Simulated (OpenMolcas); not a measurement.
# One shape, several levels: doublet [CH2]+

Aim: a comparison of 6 runs (ROHF/6-31G*, UHF/6-31G*, UPBE0/6-31G*, USVWN5/6-31G*, ROMP2/6-31G*, ROCCSD(T)/6-31G*) of doublet [CH2]+. 

The results are computed with OpenMolcas 26.06.

## 1. The system as given

The species is [CH2]+ (3 atoms), meant as a doublet with charge +1. As SMILES of the parent species, `[CH2]`. Geometry: relaxed at GFN2-xTB. That shape belongs to the parent species and isn't relaxed for this state.

Bond lengths: C1–H2 1.062 Å, C1–H3 1.062 Å. Angles: H2–C1–H3 135.1°.

## 2. The energy at ROHF/6-31G(d) (spherical functions) (run 1)

struct.xyz reads:

```xyz
3

C      0.161210    -0.206190     0.067950
H      0.548430     0.731710     0.380840
H     -0.709640    -0.525520    -0.448790
```

step1.inp reads:

```
&GATEWAY
 BasLib
 $CurrDir
 Coord
 struct.xyz
 Basis
 6-31Gs
 Group
 NoSym

&SEWARD

&SCF
 UHF
 Charge
 1
 Spin
 2
 PrOrbitals
 1 1

&RASSCF
 FileOrb
 $Project.UnaOrb
 Spin
 2
 Nactel
 1 0 0
 Inactive
 3
 Ras2
 1
 OutOrbitals
 Canonical
 OrbListing
 Nothing
```

The basis set 6-31G* is read from a file made from the Basis Set Exchange's data (not shown).

Command:

```bash
$ export MOLCAS_MEM=1860
$ pymolcas step1.inp > step1.log
```

What it wrote:

```text
--- Start Module: gateway ---
[...]
--- Stop Module: gateway /rc=_RC_ALL_IS_WELL_ ---
[...]
      Basis functions           18
[...]
--- Start Module: scf ---
[...]
       Convergence after  12 Iterations
[...]
::    Total SCF energy                                -38.5653407984
[...]
      Total spin, S                                     0.5018388983
[...]
--- Stop Module: scf /rc=_RC_ALL_IS_WELL_ ---
--- Start Module: rasscf ---
[...]
      Number of active orbitals                  1
[...]
      Spin quantum number                      0.5
[...]
      Active orbitals                            1
[...]
      Number of CSFs                             1
[...]
      Number of root(s) required                 1
[...]
      Convergence after  7 iterations
[...]
      printout of CI-coefficients larger than  0.05 for root  1
      energy=     -38.563234
      conf/sym  1     Coeff  Weight
             1  u   1.00000 1.00000
      Natural orbitals and occupation numbers for root  1
      sym 1:   1.000000
      ************************************************************************************************************************
      *                                                    Final results                                                     *
[...]
::    RASSCF root number  1 Total energy:    -38.56323379
[...]
      Total electronic charge=    7.000000
      Total            charge=    1.000000
[...]
      Dipole Moment (debye):
      Origin of the operator (angstrom)=    0.1264   -0.1617    0.0533
                   X= -4.4131E-01               Y=  5.6447E-01               Z= -1.8601E-01           Total=  7.4026E-01
      Center of Charge (angstrom)
[...]
--- Stop Module: rasscf /rc=_RC_ALL_IS_WELL_ ---
[...]
```

It took 2.3 s on 1 thread of Arm Neoverse V1, shared host; peak memory 0.37 GiB.

## 3. A single-point energy at UHF/6-31G(d) (spherical functions) (run 2)

struct.xyz is that of step 2.

calc.inp reads:

```
&GATEWAY
 BasLib=$CurrDir
 Coord=struct.xyz
 Basis=6-31Gs
 Group=NoSym

&SEWARD

&SCF
 UHF
 Charge=1
 Spin=2
 Thresholds=1e-10 1e-07 1e-07 1e-05
 PrOrbitals=1 1
```

The basis set 6-31G* is read from a file made from the Basis Set Exchange's data (not shown).

Command:

```bash
$ export MOLCAS_MEM=1860
$ pymolcas calc.inp > calc.log
```

What it wrote:

```text
--- Start Module: gateway ---
[...]
--- Stop Module: gateway /rc=_RC_ALL_IS_WELL_ ---
--- Start Module: seward ---
[...]
      Basis functions           18
--- Stop Module: seward /rc=_RC_ALL_IS_WELL_ ---
--- Start Module: scf ---
[...]
       Convergence after  15 Iterations
[...]
::    Total SCF energy                                -38.5653407985
[...]
      Total spin, S                                     0.5018389136
[...]
      Total electronic charge=    7.000000
      Total            charge=    1.000000
[...]
      Dipole Moment (debye):
      Origin of the operator (angstrom)=    0.1264   -0.1617    0.0533
                   X= -4.4548E-01               Y=  5.6981E-01               Z= -1.8777E-01           Total=  7.4726E-01
      Center of Charge (angstrom)
[...]
--- Stop Module: scf /rc=_RC_ALL_IS_WELL_ ---
[...]
```

Run time: 1.8 s. Hardware: 1 thread of Arm Neoverse V1, shared host; peak memory 0.37 GiB.

## 4. A single-point energy at UPBE0/6-31G(d) (spherical functions) (run 3)

struct.xyz is that of step 3.

calc.inp reads:

```
* CH2 Kohn-Sham DFT

&GATEWAY
 BASLIB=$CurrDir
 COORD=struct.xyz
 BASIS=6-31Gs
 GROUP=NoSym

&SEWARD
 GRIDINPUT
 Grid=UltraFine
 End of Grid

&SCF
 UHF
 CHARGE=1
 SPIN=2
 KSDFT=PBE0
 THRESHOLDS=1e-10 1e-07 1e-07 1e-05
 PRORBITALS=1 1
```

The basis set 6-31G* is read from a file made from the Basis Set Exchange's data (not shown).

Command:

```bash
$ export MOLCAS_MEM=1860
$ pymolcas calc.inp > calc.log
```

What it wrote:

```text
--- Start Module: gateway ---
[...]
--- Stop Module: gateway /rc=_RC_ALL_IS_WELL_ ---
--- Start Module: seward ---
[...]
      Basis functions           18
--- Stop Module: seward /rc=_RC_ALL_IS_WELL_ ---
--- Start Module: scf ---
[...]
       Convergence after  14 Iterations
[...]
::    Total KS-DFT energy                             -38.7132324992
[...]
      Total spin, S                                     0.5008516001
[...]
      Total electronic charge=    7.000000
      Total            charge=    1.000000
[...]
      Dipole Moment (debye):
      Origin of the operator (angstrom)=    0.1264   -0.1617    0.0533
                   X= -4.6906E-01               Y=  5.9996E-01               Z= -1.9771E-01           Total=  7.8681E-01
      Center of Charge (angstrom)
[...]
--- Stop Module: scf /rc=_RC_ALL_IS_WELL_ ---
[...]
```

It took 5.1 s on 1 thread of Arm Neoverse V1, shared host; peak memory 0.37 GiB.

Runs 4 to 5 aren't shown in full; the table further down has their settings and results.

## 5. A single-point energy at ROCCSD(T)/6-31G(d) (spherical functions) (run 6)

struct.xyz is that of step 4.

calc.input reads:

```
* CH2 CCSD(T)

&GATEWAY
  BasLib=$CurrDir
  Coord=struct.xyz
  Basis=6-31Gs
  Group=NoSym

&SEWARD

&SCF
  UHF
  Charge=1
  Spin=2
  Thresholds=1e-10 1e-07 1e-07 1e-05
  PrOrbitals=1 1

&RASSCF
  FileOrb=$Project.UnaOrb
  Spin=2
  Nactel=1 0 0
  Inactive=3
  Ras2=1
  OutOrbitals=Canonical
  OrbListing=Nothing

&MOTRA
  JobIph
  Frozen=1

&CCSDT
  CCT
  Triples=3
  Iterations=80
  Accuracy=1e-08
  Extrapolation=5 4
```

The basis set 6-31G* is read from a file made from the Basis Set Exchange's data (not shown).

Command:

```bash
$ export MOLCAS_MEM=1860
$ pymolcas calc.input > calc.log
```

What it wrote:

```text
--- Start Module: gateway ---
[...]
--- Stop Module: gateway /rc=_RC_ALL_IS_WELL_ ---
[...]
      Basis functions           18
[...]
       Convergence after  15 Iterations
[...]
::    Total SCF energy                                -38.5653407985
[...]
      Total spin, S                                     0.5018389136
[...]
      Number of active orbitals                  1
[...]
      Spin quantum number                      0.5
[...]
      Active orbitals                            1
[...]
      Number of CSFs                             1
[...]
      Number of root(s) required                 1
[...]
      Convergence after  7 iterations
[...]
      printout of CI-coefficients larger than  0.05 for root  1
      energy=     -38.563234
      conf/sym  1     Coeff  Weight
             1  u   1.00000 1.00000
      Natural orbitals and occupation numbers for root  1
      sym 1:   1.000000
      ************************************************************************************************************************
      *                                                    Final results                                                     *
[...]
::    RASSCF root number  1 Total energy:    -38.56323379
[...]
      Total electronic charge=    7.000000
      Total            charge=    1.000000
[...]
      Dipole Moment (debye):
      Origin of the operator (angstrom)=    0.1264   -0.1617    0.0533
                   X= -4.4131E-01               Y=  5.6447E-01               Z= -1.8601E-01           Total=  7.4026E-01
      Center of Charge (angstrom)
[...]
--- Start Module: motra ---
[...]
      *** WARNING: Default frozen orbitals is overwritten by user input.
      *** Default values:   1
[...]
--- Stop Module: motra /rc=_RC_ALL_IS_WELL_ ---
--- Start Module: ccsdt ---
[...]
      Convergence after                    12  Iterations
      Total energy (diff) :     -38.65084982       0.00000000
[...]
 METHOD                       : CCSD+T(CCSD)+<T3(1)WT1>+<T3(1)UT2> = CCSD(T)
[...]
       CCSD     =       -38.6508498223783
[...]
--- Stop Module: ccsdt /rc=_RC_ALL_IS_WELL_ ---
[...]
```

It took 2.5 s on 1 thread of Arm Neoverse V1, shared host; peak memory 0.37 GiB.

## 6. The series

```
run                                   level  SCF convergence threshold  integration grid  energy (Eh)  wall time
  1       ROHF/6-31G* (spherical functions)                          –                 –   -38.563234      2.3 s
  2        UHF/6-31G* (spherical functions)                      1e-10                 –   -38.565341      1.8 s
  3      UPBE0/6-31G* (spherical functions)                      1e-10         UltraFine   -38.713232      5.1 s
  4     USVWN5/6-31G* (spherical functions)                      1e-10         UltraFine   -38.351540      4.2 s
  5      ROMP2/6-31G* (spherical functions)                      1e-10                 –   -38.634884      2.5 s
  6  ROCCSD(T)/6-31G* (spherical functions)                      1e-10                 –   -38.651945      2.5 s
```

## 7. Outcome

| quantity | value |
| --- | --- |
| run 6: total energy | -38.65194 Eh |
| run 6: (T) correction | -1.10 mEh |

What this shows: Totals of different functionals can't be ranked against each other. All runs together took 18 s, the longest 5.1 s.
